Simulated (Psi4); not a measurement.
# OMP2/def2-SVPD (density fitting for correlation) run of NSF3 (thiazyl trifluoride)

What is the vertical singlet–triplet gap of NSF3 (thiazyl trifluoride) at OMP2/def2-SVPD (density fitting for correlation)? 

The calculation is run with Psi4 1.11.

2 further runs of the same task are left out: 2 that didn't finish.

## Step 1: The molecule

The species is NSF3 (5 atoms), meant as a singlet with charge 0. As SMILES, `N#S(F)(F)F`. The coordinates come from a PBE0-D4/def2-TZVP relaxation.

Bond lengths: N1–S2 1.409 Å, S2–F3 1.555 Å, S2–F4 1.555 Å, S2–F5 1.555 Å. Angles: N1–S2–F3 122.6°, N1–S2–F4 122.6°, N1–S2–F5 122.6°, F3–S2–F4 93.7°, F3–S2–F5 93.7°, F4–S2–F5 93.7°.

## Step 2: A single-point energy at OMP2/def2-SVPD (density fitting for correlation)

The input, f3ns.py:

```python
import psi4

psi4.set_memory(2200000000)
psi4.set_num_threads(1)
psi4.core.set_output_file('run.log', False)

geom = psi4.geometry("""
0 1
N     -0.66070494    -0.00784236     3.00727236
S     -0.08945963    -0.00105825     0.40721708
F      1.93388902    -1.77501975    -0.77286019
F     -2.09498818    -0.60019591    -1.65490876
F      0.91124483     2.38409738    -0.98672050
units au
symmetry c1
""")

psi4.set_options({
    'puream': True,
    'e_convergence': 1e-09,
    'd_convergence': 1e-08,
    'scf_type': 'pk',
    'num_frozen_docc': 9,
})

result, w = psi4.energy("omp2/def2-SVPD", molecule=geom, return_wfn=True)
print(f'omp2/def2-SVPD energy: {result:.10f} Eh')
```

The run is started by

```
$ python f3ns.py
```

run.log:

```text
[...]
  Running in c1 symmetry.
[...]
  Nuclear repulsion =  284.226728961951039
[...]
  Multiplicity = 1
[...]
  Nalpha       = 25
  Nbeta        = 25
[...]
    Number of basis functions: 116
[...]
   @RHF iter   1:  -749.46738947160270    4.53882e-01   6.45263e-03 ADIIS/DIIS
[...]
   @RHF iter  11:  -749.70449295237665   -5.01359e-11   7.72589e-09 DIIS
[...]
    Orbital Energies [Eh]
    ---------------------
    Doubly Occupied:
       1A    -92.315178     2A    -26.414587     3A    -26.414563
       4A    -26.414561     5A    -15.612566     6A     -9.303700
       7A     -6.994806     8A     -6.994806     9A     -6.993818
      10A     -1.781453    11A     -1.685930    12A     -1.685929
      13A     -1.290689    14A     -1.007047    15A     -0.889279
      16A     -0.889278    17A     -0.819996    18A     -0.796942
      19A     -0.796941    20A     -0.738728    21A     -0.738728
      22A     -0.731506    23A     -0.584224    24A     -0.488500
      25A     -0.488499
[...]
  @RHF Final Energy:  -749.70449295237665
   => Energetics <=
    Nuclear Repulsion Energy =            284.2267289619510393
    One-Electron Energy =               -1602.1179345122350242
    Two-Electron Energy =                 568.1867125979073307
    Total Energy =                       -749.7044929523766541
[...]
 Multipole Moments:
 ------------------------------------------------------------------------------------
     Multipole            Electronic (a.u.)      Nuclear  (a.u.)        Total (a.u.)
 ------------------------------------------------------------------------------------
 L = 1.  Multiply by 2.5417464519 to convert [e a0] to [Debye]
 Dipole X            :          0.5258801           -0.3438495            0.1820306
 Dipole Y            :          0.0062431           -0.0040747            0.0021685
 Dipole Z            :         -2.3935963            1.5651108           -0.8284855
 Magnitude           :                                                    0.8482500
[...]
	Warning: cc_lambda option is changed to TRUE
	For this residual convergence, default PCG convergence is:     1.00e-07
[...]
	DF-MP2 Total Energy (a.u.)         :  -750.63294449075784
[...]
	DF-MP2 Total Energy (a.u.)         :  -750.65429411499110
[...]
	DF-OMP2 Total Energy (a.u.)        :  -750.65429411494961
[...]
```

The script printed:

```text
omp2/def2-SVPD energy: -750.6542941149 Eh
```

Run time: 41 s. Hardware: 1 thread of Intel Xeon Platinum 8375C at 2.90GHz (Ice Lake), shared host; peak memory 0.53 GiB.

## Step 3: The triplet at the same level

The input, f3ns.json:

```json
{
  "schema_name": "qcschema_input",
  "schema_version": 1,
  "molecule": {
    "schema_name": "qcschema_molecule",
    "schema_version": 2,
    "symbols": ["N", "S", "F", "F", "F"],
    "geometry": [-0.66070494, -0.00784236, 3.00727236, -0.08945963, -0.00105825, 0.40721708, 1.93388902, -1.77501975, -0.77286019, -2.09498818, -0.60019591, -1.65490876, 0.91124483, 2.38409738, -0.9867205],
    "molecular_charge": 0,
    "molecular_multiplicity": 3,
    "fix_symmetry": "c1",
    "fix_com": true,
    "fix_orientation": true
  },
  "driver": "energy",
  "model": {
    "method": "omp2",
    "basis": "def2-SVPD"
  },
  "keywords": {
    "reference": "uhf",
    "puream": true,
    "e_convergence": 1e-09,
    "d_convergence": 1e-08,
    "scf_type": "pk",
    "num_frozen_docc": 9,
    "maxiter": 100,
    "soscf": true,
    "soscf_start_convergence": 0.001
  }
}
```

The run is started by

```
$ psi4 --qcschema f3ns.json -n 1 --memory 2200MB
```

stdout:

```text
[...]
  Running in c1 symmetry.
[...]
  Nuclear repulsion =  284.226728961951039
[...]
  Multiplicity = 3
[...]
  Nalpha       = 26
  Nbeta        = 24
[...]
    Number of basis functions: 116
[...]
   @UHF iter   1:  -749.32919398322065    5.92077e-01   5.11826e-03 DIIS/ADIIS
[...]
   @UHF iter  67:  -749.49385596860338   -2.61480e-12   9.85869e-09 SOSCF, nmicro=conv
[...]
   @S^2 Observed:                2.017588398E+00
[...]
    Orbital Energies [Eh]
    ---------------------
    Alpha Occupied:
       1A    -92.274849     2A    -26.438861     3A    -26.350949
       4A    -26.350916     5A    -15.662711     6A     -9.278930
       7A     -6.966693     8A     -6.963262     9A     -6.960778
      10A     -1.775620    11A     -1.682964    12A     -1.653367
      13A     -1.396420    14A     -1.017500    15A     -0.904483
      16A     -0.877124    17A     -0.824827    18A     -0.795936
      19A     -0.761047    20A     -0.717998    21A     -0.702956
      22A     -0.695156    23A     -0.678203    24A     -0.624814
      25A     -0.554968    26A     -0.262170
    Alpha Virtual:
[...]
  @UHF Final Energy:  -749.49385596860338
   => Energetics <=
    Nuclear Repulsion Energy =            284.2267289619510393
    One-Electron Energy =               -1602.7574299782977505
    Two-Electron Energy =                 569.0368450477433271
    Total Energy =                       -749.4938559686033841
  UHF NO Occupations:
  HONO-2 :   24  A 1.9970440
  HONO-1 :   25  A 1.0000000
[...]
 Multipole Moments:
 ------------------------------------------------------------------------------------
     Multipole            Electronic (a.u.)      Nuclear  (a.u.)        Total (a.u.)
 ------------------------------------------------------------------------------------
 L = 1.  Multiply by 2.5417464519 to convert [e a0] to [Debye]
 Dipole X            :         -1.2508756            0.6950224           -0.5558532
 Dipole Y            :         -0.1499146            0.0081070           -0.1418077
 Dipole Z            :          3.0640307           -3.1640252           -0.0999946
 Magnitude           :                                                    0.5823068
[...]
	Warning: cc_lambda option is changed to TRUE
	For this residual convergence, default PCG convergence is:     1.00e-07
[...]
	DF-SCS-MP2 Total Energy (a.u.)     :  -750.33315115730306
	DF-SOS-MP2 Total Energy (a.u.)     :  -750.31249677278004
[...]
	DF-SCS-OMP2 Total Energy (a.u.)    :  -750.36316294312576
	DF-SOS-OMP2 Total Energy (a.u.)    :  -750.27000646319607
	DF-SCS(N)-OMP2 Total Energy (a.u.) :  -749.94783879132717
[...]
	DF-OMP2 Total Energy (a.u.)        :  -750.41380358927688
[...]
```

The result, in JSON:

```text
{
 "driver": "energy",
 "model": {
  "method": "omp2",
  "basis": "def2-SVPD"
 },
 "success": true,
 "return_result": -750.4138035892769,
 "properties": {
  "calcinfo_nbasis": 116,
  "calcinfo_nmo": 116,
  "calcinfo_nalpha": 26,
  "calcinfo_nbeta": 24,
  "calcinfo_natom": 5,
  "nuclear_repulsion_energy": 284.22672896195104,
  "return_energy": -750.4138035892769,
  "scf_one_electron_energy": -1602.7574299782978,
  "scf_two_electron_energy": 569.0368450477433,
  "scf_dipole_moment": [-0.5558532406848391, -0.14180768530539134, -0.09999458559986163],
  "scf_total_energy": -749.4938559686034,
  "scf_iterations": 67,
  "mp2_same_spin_correlation_energy": -0.25088026222551274,
  "mp2_opposite_spin_correlation_energy": -0.6297236955204999,
  "mp2_singles_energy": 0.0,
  "mp2_doubles_energy": -0.8806039577460126,
  "mp2_correlation_energy": -0.8806039577459615,
  "mp2_total_energy": -750.3744599263493
 }
}
```

Wall time 5.4 min (1 thread of Intel Xeon Platinum 8375C at 2.90GHz (Ice Lake), shared host); peak memory 0.53 GiB.

## Step 4: Summary of results

At OMP2/def2-SVPD (density fitting for correlation), 9 core orbitals frozen:

```
                                                           quantity          value
                                              singlet: total energy  -750.65429 Eh
                       singlet: HOMO energy (Hartree–Fock orbitals)      -13.29 eV
                       singlet: LUMO energy (Hartree–Fock orbitals)        1.65 eV
                     singlet: HOMO–LUMO gap (Hartree–Fock orbitals)       14.94 eV
               singlet: correlation energy (9 core orbitals frozen)     -949.8 mEh
                                              triplet: total energy  -750.41380 Eh
triplet: HOMO energy (Hartree–Fock orbitals) (highest over α and β)       -7.13 eV
 triplet: LUMO energy (Hartree–Fock orbitals) (lowest over α and β)       -1.50 eV
               triplet: correlation energy (9 core orbitals frozen)     -919.9 mEh
                         triplet: ⟨S²⟩ of the reference determinant          2.018
                   vertical energy of the triplet above the singlet       6.544 eV
```

What this shows: At this shape the triplet lies 6.54 eV (151 kcal/mol) above the singlet.
